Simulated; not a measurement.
Write a Python script for the program, Python API that makes a composite energy at a relaxed geometry of AlH5SSi, SMILES [AlH2][SiH2]S. Level of theory (for the species named): PBE0, def2-SVP basis, multiplicity 1.

```xyz
8

Al   -1.1243    0.8692   -0.9493
Si    0.6210   -0.0404    0.2351
S    -0.0415   -1.8858    1.1068
H    -1.7658    0.1209   -2.1725
H    -1.7218    2.3508   -0.5764
H     1.0555    0.9052    1.2917
H     1.7723   -0.2894   -0.6775
H     1.2968   -2.0876    1.6864
```

The script, `alh5ssi.py`:
```python
'''Relax AlH5SSi cheaply, then refine its energy.'''

import itertools

import dft
from ase.data import atomic_numbers, covalent_radii
import numpy as np

config = {
    'basis_set': 'def2-SVP',
    'xc': 'pbe0',
}

geometry = (
    dft.Crystal.molecule()
    .atom('Al', (-1.1243, 0.8692, -0.9493))
    .atom('Si', (0.621, -0.0404, 0.2351))
    .atom('S', (-0.0415, -1.8858, 1.1068))
    .atom('H', (-1.7658, 0.1209, -2.1725))
    .atom('H', (-1.7218, 2.3508, -0.5764))
    .atom('H', (1.0555, 0.9052, 1.2917))
    .atom('H', (1.7723, -0.2894, -0.6775))
    .atom('H', (1.2968, -2.0876, 1.6864))
)

model = (
    geometry.calculation()
    .basis(gaussian=config['basis_set'])
    .functional(config['xc'])
)
symbols = [site.symbol for site in geometry.cartesian_sites]
start = np.array([site.position_ang for site in geometry.cartesian_sites], dtype=float)
data = model.relax(force_tolerance=0.01).run(threads=1, backend='cpu').report
end = np.array(data['positions_ang'])
# pairs closer than 1.2 times the sum of covalent radii, before or after
radius = [covalent_radii[atomic_numbers[s]] for s in symbols]
span = lambda where, i, j: np.linalg.norm(where[i] - where[j])
bonded = [(i, j) for i, j in itertools.combinations(range(len(symbols)), 2) if min(span(start, i, j), span(end, i, j)) < 1.2 * (radius[i] + radius[j])]
print('pair        before    after (A)')
for i, j in bonded:
    print(f'{symbols[i]}{i}-{symbols[j]}{j}'.ljust(10), f'{span(start, i, j):8.4f} {span(end, i, j):8.4f}')
for first, second in list(itertools.combinations(bonded, 2)):
    shared = set(first) & set(second)
    if shared and symbols[(j := shared.pop())] != 'H':
        i, k = sorted((set(first) | set(second)) - {j})
        u, v = end[i] - end[j], end[k] - end[j]
        angle = np.degrees(np.arccos(np.clip(u @ v / np.linalg.norm(u) / np.linalg.norm(v), -1, 1)))
        print(f'final angle {symbols[i]}{i}-{symbols[j]}{j}-{symbols[k]}{k}: {angle:.2f} deg')

minimum = dft.Crystal.molecule()
for symbol, place in zip(symbols, end):
    minimum = minimum.atom(symbol, place.tolist())
at_minimum = minimum.calculation()
# MP2 extrapolated to the basis limit, plus the small-basis difference CCSD(T) - MP2
level = lambda method, basis: at_minimum.basis(gaussian=basis).correlation(method).run(threads=1, backend='cpu').report
small, large, cluster = level('mp2', 'cc-pVDZ'), level('mp2', 'cc-pVTZ'), level('ccsd_t', 'cc-pVDZ')
corr = lambda each: (each['free_energy_ev'] - each['reference_energy_ev']) / 27.211386246
mp2_limit = (27 * corr(large) - 8 * corr(small)) / 19
pieces = {'HF / cc-pVTZ': large['reference_energy_ev'] / 27.211386246, 'MP2 correlation, DZ-TZ limit': mp2_limit, 'CCSD(T) - MP2 / cc-pVDZ': corr(cluster) - corr(small)}
for name, value in pieces.items():
    print(f'{name:32s} {value:14.6f} Ha')
print(f'{"sum":32s} {sum(pieces.values()):14.6f} Ha')
print('T1 diagnostic', round(cluster['correlation']['coupled_cluster']['t1_diagnostic'], 4))
```

```console
$ python alh5ssi.py
pair        before    after (A)
Al0-Si1      2.2970   2.4600
Al0-H3       1.5709   1.5903
Al0-H4       1.6405   1.5925
Si1-S2       2.1458   2.1615
Si1-H5       1.4830   1.5011
Si1-H6       1.4901   1.5011
S2-H7        1.4723   1.3522
final angle Si1-Al0-H3: 120.89 deg
final angle Si1-Al0-H4: 119.16 deg
final angle Al0-Si1-S2: 106.80 deg
final angle Al0-Si1-H5: 111.49 deg
final angle Al0-Si1-H6: 111.50 deg
final angle H3-Al0-H4: 119.95 deg
final angle S2-Si1-H5: 110.62 deg
final angle S2-Si1-H6: 110.63 deg
final angle Si1-S2-H7: 96.64 deg
final angle H5-Si1-H6: 105.86 deg
HF / cc-pVTZ                        -931.342198 Ha
MP2 correlation, DZ-TZ limit          -0.418439 Ha
CCSD(T) - MP2 / cc-pVDZ               -0.064412 Ha
sum                                 -931.825050 Ha
T1 diagnostic 0.0115
```

Total energies depend on the basis set; only differences at equal settings carry meaning. The sum leaves out core correlation, relativity, the Hartree-Fock basis error and zero-point energy; a DZ-TZ extrapolation is rough. Inner cores stay frozen, so this is valence correlation. For Al to Cl the sets with a tight d function, cc-pV(X+d)Z, are usual. An extrapolation from small basis sets is rough. Finished in 76 s on 1 thread of Arm Neoverse V1 (shared host), peak memory 0.38 GiB.

(A comment or docstring line of the script was reworded after the run, the code is as it ran.)
